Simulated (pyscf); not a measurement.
Optimised with ωB97X-D3(BJ)/def2-SVP in PySCF.

Q: Estimate by transition-state theory the rate constant of H₃C–AlH–NH₂ + H₂ → H₃C–AlH₂ + NH₃ (singlet surface; Al–N, H–H broken, Al–H, H–N formed) at 900 K, with ωB97M-D3(BJ)/def2-TZVP energies (ideal gas, 1 atm, RRHO with modes under 100 cm⁻¹ raised to 100, one conformer, R ln 2 for chiral ones without a mode under 150 cm⁻¹; no tunnelling).

A: The electronic barrier is 20.7 kcal/mol and the thermal terms add +28.6, so ΔG‡ = 49.3 kcal/mol. With k_BT/h = 1.88e+13 s⁻¹ and RT = 1.788 kcal/mol, and a volume of 1.23e-19 cm³ per molecule at 1 atm, k = 2.5e-18 cm³ molecule⁻¹ s⁻¹. Wigner's tunnelling factor for 1297i cm⁻¹ would be 1.18. A shift of 1 kcal/mol in the barrier changes k by a factor 1.7. On the product side the descent ends in an adduct with a Al–N contact, 30.6 kcal/mol under the separated species and 30.7 kcal/mol under the saddle at ωB97X-D3(BJ)/def2-TZVP. What is counted as broken (Al–N) persists as a longer contact in the product adduct; parting that adduct is a step of its own. At the saddle there is also a short Al–H contact that neither side keeps. This is the saddle that the search found; another between the same sides may lie lower.
